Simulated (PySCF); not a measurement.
## `CC(C)(C)[O-]`, [C4H9O]-, charge -1

Molfile (atoms numbered from 1):
```
C4H9O
     RDKit          3D

 14 13  0  0  0  0  0  0  0  0999 V2000
    1.2585    0.0307   -0.7328 C   0  0  0  0  0  0  0  0  0  0  0  0
    0.2346   -0.1143    0.4686 C   0  0  0  0  0  0  0  0  0  0  0  0
   -0.8040   -1.2138   -0.0061 C   0  0  0  0  0  0  0  0  0  0  0  0
   -0.5814    1.2448    0.4806 C   0  0  0  0  0  0  0  0  0  0  0  0
    0.8044   -0.3919    1.6096 O   0  0  0  0  0  0  0  0  0  0  0  0
    0.7582    0.2595   -1.6766 H   0  0  0  0  0  0  0  0  0  0  0  0
    1.9672    0.8254   -0.5042 H   0  0  0  0  0  0  0  0  0  0  0  0
    1.8147   -0.8994   -0.8412 H   0  0  0  0  0  0  0  0  0  0  0  0
   -1.2657   -0.9596   -0.9629 H   0  0  0  0  0  0  0  0  0  0  0  0
   -1.5827   -1.3189    0.7479 H   0  0  0  0  0  0  0  0  0  0  0  0
   -0.2923   -2.1704   -0.1008 H   0  0  0  0  0  0  0  0  0  0  0  0
    0.0910    2.0630    0.7346 H   0  0  0  0  0  0  0  0  0  0  0  0
   -1.0485    1.4538   -0.4846 H   0  0  0  0  0  0  0  0  0  0  0  0
   -1.3545    1.1906    1.2458 H   0  0  0  0  0  0  0  0  0  0  0  0
  1  2  1  0
  2  3  1  0
  2  4  1  0
  2  5  1  0
  1  6  1  0
  1  7  1  0
  1  8  1  0
  3  9  1  0
  3 10  1  0
  3 11  1  0
  4 12  1  0
  4 13  1  0
  4 14  1  0
M  CHG  1   5  -1
M  END
```

Computed with PySCF, GIAO HSE06/6-31G* magnetisability, non-relativistic, IEF-PCM acetone. Geometry: GFN2-xTB.

Q: How diamagnetic is it, and how anisotropic?

A: Isotropic -947 × 10⁻³⁰ J/T², or -57.1 × 10⁻⁶ cm³/mol; principal values -985, -929, -929 × 10⁻³⁰ J/T², anisotropy 56 × 10⁻³⁰ J/T² (root of half the summed squared differences of the principal values). The susceptibility is in cgs units.

Q: Split it along the inertial axes a, b, c into diamagnetic and paramagnetic parts about the centre of mass, with the quadrupole moment.

A: 
```
axis  χ (10⁻⁶ cm³/mol)  diamagnetic (10⁻⁶ cm³/mol)  paramagnetic (10⁻⁶ cm³/mol)  summed x² of all electrons (Å²)  quadrupole Θ (D Å)
   a             -55.9                      -350.3                        294.4                             44.2               +3.63
   b             -55.9                      -350.3                        294.4                             44.2               +3.63
   c             -59.3                      -374.8                        315.5                             38.4               -7.26
```
Anisotropies 2χaa − χbb − χcc = +3.4 and 2χbb − χaa − χcc = +3.4 × 10⁻⁶ cm³/mol. Θ is traceless in Buckingham's convention.

Timing: the PySCF run behind this (14 atoms in its input) took 6.9 s of wall time on one thread of Arm Neoverse V2, with a peak memory of 0.55 GiB. The host was shared with other jobs, which can slow a run.
